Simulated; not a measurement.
in.yaml

```yaml
crystal:
  periodic: [false, false, false]
  atoms:
    - {symbol: C, position_ang: [0.000000, 0.000000, 1.848433]}
    - {symbol: Al, position_ang: [0.000000, 0.000000, -0.124566]}
    - {symbol: O, position_ang: [0.000000, 0.000000, -1.723867]}
basis:
  gaussian: {orbitals: cc-pVDZ}
total_charge: 1
magnetization: {spin_polarized: false, initial_magnetization: 2}
correlation: {method: sc_nevpt2, electrons: valence, active_space: {window: {electrons: 4, orbitals: 4}}}
```

```sh
$ dft run in.yaml --threads 1 --pin off --events-out ev --progress --plain --max-ram 2393MiB
```

Output:

```
442 factors; integrals over basis functions are off by at most 5.4e-4 eV
mean field evaluation 1: about -9616.0479 eV, gradient 8.1e1 eV
mean field evaluation 2: about -9616.0516 eV, gradient 8.1e1 eV
mean field evaluation 4: about -9627.6347 eV, gradient 3.8e1 eV
mean field evaluation 8: about -9634.7200 eV, gradient 2.2e0 eV
mean field evaluation 16: about -9634.7939 eV, gradient 1.9e-6 eV
mean field evaluation 32: about -9636.6284 eV, gradient 5.8e-5 eV
mean field evaluation 64: about -9634.9101 eV, gradient 3.9e-4 eV
mean field evaluation 96: about -9635.7151 eV, gradient 8.6e-1 eV
mean field evaluation 128: about -9636.6464 eV, gradient 5.1e-2 eV
mean field evaluation 160: about -9633.4495 eV, gradient 5.8e0 eV
mean field evaluation 192: about -9632.7318 eV, gradient 2.1e0 eV
mean field evaluation 224: about -9636.6284 eV, gradient 9.8e-4 eV
mean field evaluation 256: about -9635.6277 eV, gradient 1.4e-6 eV
mean field -9636.64690183 eV, -354.1402416884 hartree, gradient 1.7e-6 eV, S^2 2.000000; 19 other end points of the search recorded, 0 dependent functions left out
reference -9636.64690183 eV, -354.1402416884 hartree; 14, 12 occupied and 32, 34 virtual orbitals, 442 factors
state -9637.94402079 eV, -354.1879099310 hartree
state -9637.94402079 eV, -354.1879099310 hartree; corrected -9644.22104314 eV, -354.4185862477 hartree
state -9637.16367583 eV, -354.1592327827 hartree
state -9637.16367583 eV, -354.1592327827 hartree; corrected -9643.58316768 eV, -354.3951447567 hartree
state -9637.94402079 eV, -354.1879099310 hartree; corrected -9644.22104314 eV, -354.4185862477 hartree
state -9637.27625378 eV, -354.1633699459 hartree
state -9637.27625378 eV, -354.1633699459 hartree; corrected -9643.62541538 eV, -354.3966973311 hartree
state -9637.94402079 eV, -354.1879099310 hartree; corrected -9644.22104314 eV, -354.4185862477 hartree
the orbitals are reached from a further start. From the first start the search ends at -9637.16366141 eV, -354.1592322525 hartree
Total energy: -9644.22104314 eV, -354.4185862477 hartree
```

Ran on 1 thread of Arm Neoverse V1, shared host: 7.5 s wall, 0.16 GiB peak host memory.
